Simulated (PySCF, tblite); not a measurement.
# C₄H₁₀O: deprotonation, part 4 of 4

tblite 0.8.0 and PySCF 2.14.0. Atoms count from 0. Earlier steps stand in the parts before.

## 35. Deprotonation: PBE0-D3(BJ)/6-311++G(2d,2p)

This step combines the energies above: geometries from PBE0-D3(BJ)/ma-def2-SVP, zero-point and thermal terms from GFN2-xTB.

Job settings and geometry (Å):

```
{"job": {"kind": "ac", "geom": {"xc": "PBE0", "basis": "ma-def2-SVP", "d3": "d3bj", "grid": 1}, "level": {"xc": "PBE0", "basis": "6-311++G(2d,2p)", "d3": "d3bj"}}, "charge": 0, "multiplicity": 1}
C     -2.339339    -0.243807    -0.194696
C     -0.917473     0.247330    -0.327118
O     -0.163502    -0.240706     0.750153
C      1.144391     0.259057     0.844002
C      2.093533    -0.271827    -0.216239
H     -2.951506     0.118425    -1.034331
H     -2.789158     0.111569     0.744013
H     -2.369912    -1.343355    -0.193676
H     -0.491847    -0.088215    -1.293455
H     -0.889765     1.357294    -0.333510
H      1.501643    -0.033490     1.843612
H      1.126255     1.368549     0.817564
H      1.823501     0.066099    -1.228006
H      3.116971     0.080302    -0.014646
H      2.103050    -1.372383    -0.211561
```

Output (the driver's rows laid out field by field):

```text
deprotonation site by site, PBE0-D3(BJ)/6-311++G(2d,2p) // PBE0-D3(BJ)/ma-def2-SVP

row 1
  formula                 C4H9O
  charge                  -1
  multiplicity            1
  smiles                  C[CH-]OCC
  kept                    yes
  pieces                  1
  point_group             C1
  atom                    1
  element                 C
  electronic              1759.87
  enthalpy                1720.84
  free_energy             1687.91
  share_gas               1.0
```

Wall time 39 s (1 thread of Arm Neoverse N1, shared host); peak memory 0.64 GiB.

Energy needed to remove a proton (kJ/mol, gas phase, 298 K for the thermal columns):

```tsv
site	product	electronic	enthalpy	free energy
C1	C[CH-]OCC	1759.9	1720.8	1687.9
```

## 36. Single point (C₄H₁₀O): PBE-D3(BJ)/ma-def2-TZVP

Geometry: PBE0-D3(BJ)/ma-def2-SVP.

Settings changed since step 35:

```diff
@@ -1,2 +1,2 @@
-{"job": {"kind": "ac", "geom": {"xc": "PBE0", "basis": "ma-def2-SVP", "d3": "d3bj", "grid": 1}, "level": {"xc": "PBE0", "basis": "6-311++G(2d,2p)", "d3": "d3bj"}}, "charge": 0, "multiplicity": 1}
+{"job": {"kind": "sp", "xc": "PBE", "basis": "ma-def2-TZVP", "d3": "d3bj", "grid": 2}, "charge": 0, "multiplicity": 1}
 C     -2.339339    -0.243807    -0.194696
```

Output:

```text
coarse grid: 11632 points
cycle   1  E = -233.3286158161  dE =  2.318e-01  |g| = 7.593e-01  |ddm| = 2.535e+00
cycle   2  E = -232.8995081393  dE =  4.291e-01  |g| = 1.599e+00  |ddm| = 5.065e+00
cycle   3  E = -233.4436977930  dE = -5.442e-01  |g| = 2.603e-01  |ddm| = 4.849e+00
cycle   4  E = -233.4564695161  dE = -1.277e-02  |g| = 8.348e-02  |ddm| = 2.123e-01
cycle   5  E = -233.4578991952  dE = -1.430e-03  |g| = 1.641e-02  |ddm| = 7.161e-02
cycle   6  E = -233.4579594968  dE = -6.030e-05  |g| = 5.070e-03  |ddm| = 2.067e-02
cycle   7  E = -233.4579647752  dE = -5.278e-06  |g| = 1.314e-03  |ddm| = 4.408e-03
final grid: 109760 points
cycle   8  E = -233.4468043217  dE = -8.470e-05  |g| = 1.809e-02  |ddm| = 1.197e-01
cycle   9  E = -233.4466493060  dE =  1.550e-04  |g| = 3.382e-02  |ddm| = 2.933e-02
cycle  10  E = -233.4468653216  dE = -2.160e-04  |g| = 4.034e-03  |ddm| = 2.123e-02
cycle  11  E = -233.4468686695  dE = -3.348e-06  |g| = 5.572e-04  |ddm| = 4.247e-03
cycle  12  E = -233.4468687461  dE = -7.658e-08  |g| = 1.060e-04  |ddm| = 6.291e-04
cycle  13  E = -233.4468687486  dE = -2.561e-09  |g| = 3.481e-05  |ddm| = 1.585e-04
converged SCF energy = -233.4468687486
```

Run time: 36 s. Hardware: 1 thread of Arm Neoverse N1, shared host; peak memory 0.5 GiB.

## 37. Single point (C₄H₉O−, C[CH-]OCC, multiplicity 1): PBE-D3(BJ)/ma-def2-TZVP

Geometry: PBE0-D3(BJ)/ma-def2-SVP.

Job settings and geometry (Å):

```
{"job": {"kind": "sp", "xc": "PBE", "basis": "ma-def2-TZVP", "d3": "d3bj", "grid": 2}, "charge": -1, "multiplicity": 1}
C     -1.829713    -0.266603    -0.426508
C     -0.988177     0.903487     0.042257
O     -0.139944     0.438226     1.139282
C      1.213675     0.468526     0.848532
C      1.645133    -0.576645    -0.173477
H     -2.640471     0.108812    -1.080542
H     -2.323656    -0.865194     0.391768
H     -1.264618    -1.006819    -1.028475
H     -1.680063     1.626298     0.529793
H      1.757585     0.299723     1.802966
H      1.500853     1.471226     0.462214
H      1.100875    -0.385741    -1.112048
H      2.731485    -0.520068    -0.370441
H      1.401500    -1.593645     0.178808
```

Output:

```text
coarse grid: 11016 points
cycle   1  E = -232.5498783493  dE =  3.025e-01  |g| = 9.310e-01  |ddm| = 2.593e+00
cycle   2  E = -227.8910805722  dE =  4.659e+00  |g| = 3.576e+00  |ddm| = 1.021e+02
cycle   3  E = -232.7388543334  dE = -4.848e+00  |g| = 4.794e-01  |ddm| = 1.006e+02
cycle   4  E = -232.7786264948  dE = -3.977e-02  |g| = 3.080e-01  |ddm| = 3.383e+00
cycle   5  E = -232.7906095907  dE = -1.198e-02  |g| = 1.450e-01  |ddm| = 1.009e+01
cycle   6  E = -232.7975720466  dE = -6.962e-03  |g| = 6.198e-02  |ddm| = 9.524e+00
cycle   7  E = -232.7985613827  dE = -9.893e-04  |g| = 1.177e-02  |ddm| = 2.132e+00
cycle   8  E = -232.7985924420  dE = -3.106e-05  |g| = 4.698e-03  |ddm| = 1.576e-01
cycle   9  E = -232.7985970840  dE = -4.642e-06  |g| = 1.330e-03  |ddm| = 3.663e-02
final grid: 104392 points
cycle  10  E = -232.7878770478  dE = -7.675e-05  |g| = 1.867e-02  |ddm| = 7.699e-01
cycle  11  E = -232.7876530235  dE =  2.240e-04  |g| = 3.931e-02  |ddm| = 1.746e-01
cycle  12  E = -232.7879384162  dE = -2.854e-04  |g| = 4.429e-03  |ddm| = 2.904e-01
cycle  13  E = -232.7879425969  dE = -4.181e-06  |g| = 9.913e-04  |ddm| = 6.138e-02
cycle  14  E = -232.7879427579  dE = -1.610e-07  |g| = 5.036e-04  |ddm| = 2.576e-02
cycle  15  E = -232.7879428233  dE = -6.547e-08  |g| = 2.548e-04  |ddm| = 2.950e-02
cycle  16  E = -232.7879428450  dE = -2.163e-08  |g| = 2.742e-05  |ddm| = 1.230e-02
cycle  17  E = -232.7879428452  dE = -2.134e-10  |g| = 9.966e-06  |ddm| = 5.679e-04
converged SCF energy = -232.7879428452
```

It took 43 s on 1 thread of Arm Neoverse N1, shared host; peak memory 0.5 GiB.

## 38. Deprotonation: PBE-D3(BJ)/ma-def2-TZVP

This step combines the energies above: geometries from PBE0-D3(BJ)/ma-def2-SVP, zero-point and thermal terms from GFN2-xTB.

Job settings and geometry (Å):

```
{"job": {"kind": "ac", "geom": {"xc": "PBE0", "basis": "ma-def2-SVP", "d3": "d3bj", "grid": 1}, "level": {"xc": "PBE", "basis": "ma-def2-TZVP", "d3": "d3bj"}}, "charge": 0, "multiplicity": 1}
C     -2.339339    -0.243807    -0.194696
C     -0.917473     0.247330    -0.327118
O     -0.163502    -0.240706     0.750153
C      1.144391     0.259057     0.844002
C      2.093533    -0.271827    -0.216239
H     -2.951506     0.118425    -1.034331
H     -2.789158     0.111569     0.744013
H     -2.369912    -1.343355    -0.193676
H     -0.491847    -0.088215    -1.293455
H     -0.889765     1.357294    -0.333510
H      1.501643    -0.033490     1.843612
H      1.126255     1.368549     0.817564
H      1.823501     0.066099    -1.228006
H      3.116971     0.080302    -0.014646
H      2.103050    -1.372383    -0.211561
```

Output (the driver's rows laid out field by field):

```text
deprotonation site by site, PBE-D3(BJ)/ma-def2-TZVP // PBE0-D3(BJ)/ma-def2-SVP

row 1
  formula                 C4H9O
  charge                  -1
  multiplicity            1
  smiles                  C[CH-]OCC
  kept                    yes
  pieces                  1
  point_group             C1
  atom                    1
  element                 C
  electronic              1730.01
  enthalpy                1690.98
  free_energy             1658.05
  share_gas               1.0
```

Run time: 79 s. Hardware: 1 thread of Arm Neoverse N1, shared host; peak memory 0.5 GiB.

Energy needed to remove a proton (kJ/mol, gas phase, 298 K for the thermal columns):

```tsv
site	product	electronic	enthalpy	free energy
C1	C[CH-]OCC	1730.0	1691.0	1658.0
```

## 39. Single point (C₄H₁₀O): TPSS-D3(BJ)/ma-def2-TZVP

Geometry: PBE0-D3(BJ)/ma-def2-SVP.

Settings changed since step 38:

```diff
@@ -1,2 +1,2 @@
-{"job": {"kind": "ac", "geom": {"xc": "PBE0", "basis": "ma-def2-SVP", "d3": "d3bj", "grid": 1}, "level": {"xc": "PBE", "basis": "ma-def2-TZVP", "d3": "d3bj"}}, "charge": 0, "multiplicity": 1}
+{"job": {"kind": "sp", "xc": "TPSS", "basis": "ma-def2-TZVP", "d3": "d3bj", "grid": 3}, "charge": 0, "multiplicity": 1}
 C     -2.339339    -0.243807    -0.194696
```

Output:

```text
coarse grid: 50624 points
cycle   1  E = -233.6829088930  dE =  1.922e-01  |g| = 7.389e-01  |ddm| = 2.510e+00
cycle   2  E = -233.3455156394  dE =  3.374e-01  |g| = 1.464e+00  |ddm| = 4.312e+00
cycle   3  E = -233.7871086332  dE = -4.416e-01  |g| = 2.253e-01  |ddm| = 4.068e+00
cycle   4  E = -233.7966738672  dE = -9.565e-03  |g| = 7.353e-02  |ddm| = 1.838e-01
cycle   5  E = -233.7978708119  dE = -1.197e-03  |g| = 1.351e-02  |ddm| = 7.154e-02
cycle   6  E = -233.7979123575  dE = -4.155e-05  |g| = 3.663e-03  |ddm| = 1.739e-02
cycle   7  E = -233.7979151098  dE = -2.752e-06  |g| = 1.112e-03  |ddm| = 3.716e-03
final grid: 168640 points
cycle   8  E = -233.7979835155  dE =  1.650e-07  |g| = 1.550e-03  |ddm| = 9.762e-03
cycle   9  E = -233.7979827492  dE =  7.662e-07  |g| = 2.380e-03  |ddm| = 3.048e-03
cycle  10  E = -233.7979840883  dE = -1.339e-06  |g| = 2.601e-04  |ddm| = 1.927e-03
cycle  11  E = -233.7979841003  dE = -1.198e-08  |g| = 2.343e-05  |ddm| = 1.872e-04
cycle  12  E = -233.7979841004  dE = -1.020e-10  |g| = 5.220e-06  |ddm| = 2.640e-05
converged SCF energy = -233.7979841004
```

Wall time 63 s (1 thread of Arm Neoverse N1, shared host); peak memory 0.51 GiB.

## 40. Single point (C₄H₉O−, C[CH-]OCC, multiplicity 1): TPSS-D3(BJ)/ma-def2-TZVP

Geometry: PBE0-D3(BJ)/ma-def2-SVP.

Job settings and geometry (Å):

```
{"job": {"kind": "sp", "xc": "TPSS", "basis": "ma-def2-TZVP", "d3": "d3bj", "grid": 3}, "charge": -1, "multiplicity": 1}
C     -1.829713    -0.266603    -0.426508
C     -0.988177     0.903487     0.042257
O     -0.139944     0.438226     1.139282
C      1.213675     0.468526     0.848532
C      1.645133    -0.576645    -0.173477
H     -2.640471     0.108812    -1.080542
H     -2.323656    -0.865194     0.391768
H     -1.264618    -1.006819    -1.028475
H     -1.680063     1.626298     0.529793
H      1.757585     0.299723     1.802966
H      1.500853     1.471226     0.462214
H      1.100875    -0.385741    -1.112048
H      2.731485    -0.520068    -0.370441
H      1.401500    -1.593645     0.178808
```

Output:

```text
coarse grid: 48152 points
cycle   1  E = -232.9045397965  dE =  2.587e-01  |g| = 9.062e-01  |ddm| = 2.590e+00
cycle   2  E = -228.5843433011  dE =  4.320e+00  |g| = 3.383e+00  |ddm| = 1.011e+02
cycle   3  E = -233.0808086191  dE = -4.496e+00  |g| = 4.300e-01  |ddm| = 9.960e+01
cycle   4  E = -233.1162987729  dE = -3.549e-02  |g| = 2.525e-01  |ddm| = 3.080e+00
cycle   5  E = -233.1265608818  dE = -1.026e-02  |g| = 1.126e-01  |ddm| = 7.628e+00
cycle   6  E = -233.1301606085  dE = -3.600e-03  |g| = 5.685e-02  |ddm| = 7.371e+00
cycle   7  E = -233.1310129510  dE = -8.523e-04  |g| = 8.354e-03  |ddm| = 1.733e+00
cycle   8  E = -233.1310280461  dE = -1.510e-05  |g| = 3.486e-03  |ddm| = 2.586e-01
cycle   9  E = -233.1310306628  dE = -2.617e-06  |g| = 9.306e-04  |ddm| = 2.580e-02
final grid: 158832 points
cycle  10  E = -233.1311195385  dE =  1.218e-07  |g| = 1.536e-03  |ddm| = 1.646e-01
cycle  11  E = -233.1311183982  dE =  1.140e-06  |g| = 2.692e-03  |ddm| = 3.529e-02
cycle  12  E = -233.1311201016  dE = -1.703e-06  |g| = 4.459e-04  |ddm| = 1.597e-02
cycle  13  E = -233.1311201390  dE = -3.742e-08  |g| = 8.715e-05  |ddm| = 5.724e-03
cycle  14  E = -233.1311201404  dE = -1.415e-09  |g| = 4.250e-05  |ddm| = 3.499e-03
converged SCF energy = -233.1311201404
```

Run time: 65 s. Hardware: 1 thread of Arm Neoverse N1, shared host; peak memory 0.51 GiB.

## 41. Deprotonation: TPSS-D3(BJ)/ma-def2-TZVP

This step combines the energies above: geometries from PBE0-D3(BJ)/ma-def2-SVP, zero-point and thermal terms from GFN2-xTB.

Job settings and geometry (Å):

```
{"job": {"kind": "ac", "geom": {"xc": "PBE0", "basis": "ma-def2-SVP", "d3": "d3bj", "grid": 1}, "level": {"xc": "TPSS", "basis": "ma-def2-TZVP", "d3": "d3bj", "grid": 3}}, "charge": 0, "multiplicity": 1}
C     -2.339339    -0.243807    -0.194696
C     -0.917473     0.247330    -0.327118
O     -0.163502    -0.240706     0.750153
C      1.144391     0.259057     0.844002
C      2.093533    -0.271827    -0.216239
H     -2.951506     0.118425    -1.034331
H     -2.789158     0.111569     0.744013
H     -2.369912    -1.343355    -0.193676
H     -0.491847    -0.088215    -1.293455
H     -0.889765     1.357294    -0.333510
H      1.501643    -0.033490     1.843612
H      1.126255     1.368549     0.817564
H      1.823501     0.066099    -1.228006
H      3.116971     0.080302    -0.014646
H      2.103050    -1.372383    -0.211561
```

Output (the driver's rows laid out field by field):

```text
deprotonation site by site, TPSS-D3(BJ)/ma-def2-TZVP // PBE0-D3(BJ)/ma-def2-SVP

row 1
  formula                 C4H9O
  charge                  -1
  multiplicity            1
  smiles                  C[CH-]OCC
  kept                    yes
  pieces                  1
  point_group             C1
  atom                    1
  element                 C
  electronic              1750.85
  enthalpy                1711.83
  free_energy             1678.89
  share_gas               1.0
```

Wall time 2.1 min (1 thread of Arm Neoverse N1, shared host); peak memory 0.51 GiB.

Energy needed to remove a proton (kJ/mol, gas phase, 298 K for the thermal columns):

```tsv
site	product	electronic	enthalpy	free energy
C1	C[CH-]OCC	1750.8	1711.8	1678.9
```

## 42. Single point (C4H10O): TPSSh-D3(BJ)/ma-def2-TZVP

Geometry: PBE0-D3(BJ)/ma-def2-SVP.

Settings changed since step 41:

```diff
@@ -1,2 +1,2 @@
-{"job": {"kind": "ac", "geom": {"xc": "PBE0", "basis": "ma-def2-SVP", "d3": "d3bj", "grid": 1}, "level": {"xc": "TPSS", "basis": "ma-def2-TZVP", "d3": "d3bj", "grid": 3}}, "charge": 0, "multiplicity": 1}
+{"job": {"kind": "sp", "xc": "TPSSh", "basis": "ma-def2-TZVP", "d3": "d3bj", "grid": 3}, "charge": 0, "multiplicity": 1}
 C     -2.339339    -0.243807    -0.194696
```

Output:

```text
coarse grid: 50624 points
cycle   1  E = -233.6813504833  dE =  2.311e-01  |g| = 6.756e-01  |ddm| = 2.488e+00
cycle   2  E = -233.5060773240  dE =  1.753e-01  |g| = 1.155e+00  |ddm| = 2.200e+00
cycle   3  E = -233.7696099976  dE = -2.635e-01  |g| = 1.558e-01  |ddm| = 1.834e+00
cycle   4  E = -233.7740051296  dE = -4.395e-03  |g| = 5.123e-02  |ddm| = 1.188e-01
cycle   5  E = -233.7746043942  dE = -5.993e-04  |g| = 7.723e-03  |ddm| = 4.097e-02
cycle   6  E = -233.7746169818  dE = -1.259e-05  |g| = 1.698e-03  |ddm| = 9.368e-03
cycle   7  E = -233.7746175963  dE = -6.145e-07  |g| = 5.784e-04  |ddm| = 1.996e-03
final grid: 168640 points
cycle   8  E = -233.7746839077  dE = -6.780e-08  |g| = 7.096e-04  |ddm| = 7.935e-03
cycle   9  E = -233.7746838212  dE =  8.647e-08  |g| = 9.359e-04  |ddm| = 1.097e-03
cycle  10  E = -233.7746840260  dE = -2.048e-07  |g| = 4.372e-05  |ddm| = 6.114e-04
cycle  11  E = -233.7746840263  dE = -3.336e-10  |g| = 1.395e-05  |ddm| = 4.072e-05
converged SCF energy = -233.7746840263
```

Run time: 44 s. Hardware: 1 thread of Arm Neoverse N1, shared host; peak memory 0.75 GiB.

## 43. Single point (C4H9O−, C[CH-]OCC, multiplicity 1): TPSSh-D3(BJ)/ma-def2-TZVP

Geometry: PBE0-D3(BJ)/ma-def2-SVP.

Job settings and geometry (Å):

```
{"job": {"kind": "sp", "xc": "TPSSh", "basis": "ma-def2-TZVP", "d3": "d3bj", "grid": 3}, "charge": -1, "multiplicity": 1}
C     -1.829713    -0.266603    -0.426508
C     -0.988177     0.903487     0.042257
O     -0.139944     0.438226     1.139282
C      1.213675     0.468526     0.848532
C      1.645133    -0.576645    -0.173477
H     -2.640471     0.108812    -1.080542
H     -2.323656    -0.865194     0.391768
H     -1.264618    -1.006819    -1.028475
H     -1.680063     1.626298     0.529793
H      1.757585     0.299723     1.802966
H      1.500853     1.471226     0.462214
H      1.100875    -0.385741    -1.112048
H      2.731485    -0.520068    -0.370441
H      1.401500    -1.593645     0.178808
```

Output:

```text
coarse grid: 48152 points
cycle   1  E = -232.9112793134  dE =  2.713e-01  |g| = 8.396e-01  |ddm| = 2.578e+00
cycle   2  E = -229.3716628807  dE =  3.540e+00  |g| = 2.986e+00  |ddm| = 9.965e+01
cycle   3  E = -233.0579637336  dE = -3.686e+00  |g| = 4.045e-01  |ddm| = 9.851e+01
cycle   4  E = -233.0951000502  dE = -3.714e-02  |g| = 1.757e-01  |ddm| = 1.840e+00
cycle   5  E = -233.1027558341  dE = -7.656e-03  |g| = 7.142e-02  |ddm| = 4.377e+00
cycle   6  E = -233.1037143429  dE = -9.585e-04  |g| = 3.804e-02  |ddm| = 2.475e+00
cycle   7  E = -233.1040347123  dE = -3.204e-04  |g| = 8.598e-03  |ddm| = 8.742e-01
cycle   8  E = -233.1040558079  dE = -2.110e-05  |g| = 1.986e-03  |ddm| = 3.289e-01
cycle   9  E = -233.1040567180  dE = -9.101e-07  |g| = 6.581e-04  |ddm| = 4.775e-02
final grid: 158832 points
cycle  10  E = -233.1041417636  dE = -2.774e-08  |g| = 1.031e-03  |ddm| = 1.408e-01
cycle  11  E = -233.1041412016  dE =  5.620e-07  |g| = 1.779e-03  |ddm| = 2.736e-02
cycle  12  E = -233.1041419997  dE = -7.981e-07  |g| = 3.279e-04  |ddm| = 4.165e-02
cycle  13  E = -233.1041420323  dE = -3.257e-08  |g| = 3.285e-05  |ddm| = 8.649e-03
cycle  14  E = -233.1041420325  dE = -2.598e-10  |g| = 1.386e-05  |ddm| = 1.282e-03
converged SCF energy = -233.1041420325
```

Run time: 49 s. Hardware: 1 thread of Arm Neoverse N1, shared host; peak memory 0.68 GiB.

## 44. Deprotonation: TPSSh-D3(BJ)/ma-def2-TZVP

This step combines the energies above: geometries from PBE0-D3(BJ)/ma-def2-SVP, zero-point and thermal terms from GFN2-xTB.

Job settings and geometry (Å):

```
{"job": {"kind": "ac", "geom": {"xc": "PBE0", "basis": "ma-def2-SVP", "d3": "d3bj", "grid": 1}, "level": {"xc": "TPSSh", "basis": "ma-def2-TZVP", "d3": "d3bj", "grid": 3}}, "charge": 0, "multiplicity": 1}
C     -2.339339    -0.243807    -0.194696
C     -0.917473     0.247330    -0.327118
O     -0.163502    -0.240706     0.750153
C      1.144391     0.259057     0.844002
C      2.093533    -0.271827    -0.216239
H     -2.951506     0.118425    -1.034331
H     -2.789158     0.111569     0.744013
H     -2.369912    -1.343355    -0.193676
H     -0.491847    -0.088215    -1.293455
H     -0.889765     1.357294    -0.333510
H      1.501643    -0.033490     1.843612
H      1.126255     1.368549     0.817564
H      1.823501     0.066099    -1.228006
H      3.116971     0.080302    -0.014646
H      2.103050    -1.372383    -0.211561
```

Output (the driver's rows laid out field by field):

```text
deprotonation site by site, TPSSh-D3(BJ)/ma-def2-TZVP // PBE0-D3(BJ)/ma-def2-SVP

row 1
  formula                 C4H9O
  charge                  -1
  multiplicity            1
  smiles                  C[CH-]OCC
  kept                    yes
  pieces                  1
  point_group             C1
  atom                    1
  element                 C
  electronic              1760.51
  enthalpy                1721.48
  free_energy             1688.55
  share_gas               1.0
```

Run time: 93 s. Hardware: 1 thread of Arm Neoverse N1, shared host; peak memory 0.68 GiB.

Energy needed to remove a proton (kJ/mol, gas phase, 298 K for the thermal columns):

```tsv
site	product	electronic	enthalpy	free energy
C1	C[CH-]OCC	1760.5	1721.5	1688.5
```

## 45. Outcome

The summary covers parts 1 to 4.

| quantity | value |
| --- | --- |
| strongest single infrared mode (GFN2-xTB) | 1130 cm⁻¹, 100 km/mol |
| zero-point energy (GFN2-xTB) | 83.9 kcal/mol |
| point group | C1 |
| rotational constants (main isotopes) | 13.84, 2.50, 2.34 GHz |
| ΔH of deprotonation, C1 (PBE0-D3(BJ)/ma-def2-TZVP) | 1721.1 kJ/mol |
| ΔH of deprotonation, C1 (PBE0-D3(BJ)/ma-def2-SVP) | 1722.6 kJ/mol |
| ΔH of deprotonation, C1 (PBE0-D3(BJ)/cc-pVDZ) | 1763.2 kJ/mol |
| ΔH of deprotonation, C1 (CAM-B3LYP-D3(BJ)/ma-def2-TZVP) | 1717.0 kJ/mol |
| ΔH of deprotonation, C1 (wB97X-D3(BJ)/ma-def2-TZVP) | 1733.2 kJ/mol |
| ΔH of deprotonation, C1 (LDA/ma-def2-TZVP) | 1660.6 kJ/mol |
| ΔH of deprotonation, C1 (HF/ma-def2-TZVP) | 1768.1 kJ/mol |
| ΔH of deprotonation, C1 (PBE0-D3(BJ)/def2-SV(P)) | 1759.6 kJ/mol |
| ΔH of deprotonation, C1 (PBE0-D3(BJ)/6-311++G(2d,2p)) | 1720.8 kJ/mol |
| ΔH of deprotonation, C1 (PBE-D3(BJ)/ma-def2-TZVP) | 1691.0 kJ/mol |
| ΔH of deprotonation, C1 (TPSS-D3(BJ)/ma-def2-TZVP) | 1711.8 kJ/mol |
| ΔH of deprotonation, C1 (TPSSh-D3(BJ)/ma-def2-TZVP) | 1721.5 kJ/mol |

All 39 modes are real, so the xTB geometry is a minimum. The strongest single mode, at 1130 cm⁻¹, is spread over many atoms; the largest shares are those of O2, C3. GFN2-xTB is a fitted tight-binding method: band positions and strengths are rough. Its intensities can rank the bands wrongly. Over 3 steps the energy fell by 0.035 eV; of the close pairs, C4–H13 changed most, 1.086 to 1.101 Å (PBE0/ma-def2-SVP). The ΔH of deprotonation at C1 is 1721.1 kJ/mol at PBE0-D3(BJ)/ma-def2-TZVP; zero-point and thermal terms move it by -39.1 kJ/mol from the electronic value. cc-pVDZ has no diffuse functions, so free anions lie too high and their energies here are off. def2-SV(P) has no diffuse functions, so free anions lie too high and their energies here are off.
